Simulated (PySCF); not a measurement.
## C3H3ClF2: core ionisation energies

Compound: 1,1-difluoro-2-chlorocyclopropane, C3H3ClF2.
SMILES with atom numbers: `[F:1][C:2]1([F:3])[CH2:4][C@H:5]1[Cl:6]`

Level of theory: PySCF, delta-SCF UKS SCAN, pcX-2 on the ionised atom, pcseg-1 elsewhere, spin-free X2C. Each binding energy is the total energy of the core-ionised species, with the hole localised on one atom, minus that of the ground state; both are solved self-consistently, so orbital relaxation is included.

Problem. Give the core binding energies atom by atom.

Solution. 
| atom(s) | bonded to | level | binding energy (eV) | 2p1/2 (eV) | above the level's lowest (eV) | count |
| --- | --- | --- | --- | --- | --- | --- |
| Cl6 | C | Cl 1s | 2829.18 | – | 0.00 | 1 |
| F1 | C | F 1s | 693.71 | – | +0.09 | 1 |
| F3 | C | F 1s | 693.62 | – | 0.00 | 1 |
| C2 | 2 F and 2 C | C 1s | 295.94 | – | +4.12 | 1 |
| C5 | Cl, 2 C and H | C 1s | 292.99 | – | +1.17 | 1 |
| C4 | 2 C and 2 H | C 1s | 291.82 | – | 0.00 | 1 |
| Cl6 | C | Cl 2p3/2 | 206.56 | 208.21 | 0.00 | 1 |

Lowest listed C 1s: C4, bonded to 2 C and 2 H. Highest, 4.12 eV above it: C2, bonded to 2 F and 2 C. Summing the Pauling electronegativity differences to the bonded atoms, each weighted by its formal bond order, gives -0.70 for the lowest site and +2.86 for the highest; no listed site has a larger sum than the highest.

The 2 F 1s values lie within 0.09 eV of each other; Gaussian lines of 0.5 eV full width would blend them into one maximum.

Problem. Which effective nuclear charge Zeff reproduces each element's mean 1s value in the hydrogen-like formula E = 13.606 eV × Zeff²?

Solution. C (Z = 6): mean 293.6 eV, Zeff = 4.65, Z − Zeff = 1.35; F (Z = 9): mean 693.7 eV, Zeff = 7.14, Z − Zeff = 1.86; Cl (Z = 17): mean 2829.2 eV, Zeff = 14.42, Z − Zeff = 2.58. Means run over the listed sites, weighted by atom count.

For 2p shells one spin-free hole was relaxed; a mean-field spin–orbit operator and the ground-state splitting of the three 2p orbitals were then diagonalised within the shell. The shell's mean is (2 × 2p3/2 + 2p1/2)/3, and the degeneracies 2j + 1 give areas of 2:1. 2p1/2 minus 2p3/2 (ligand field included): Cl 1.66 eV. Isolated species at its GFN2-xTB geometry, gas phase.

Time and hardware: the PySCF run behind this (9 atoms in its input) took 28 s (wall time) on one thread (processor not recorded).
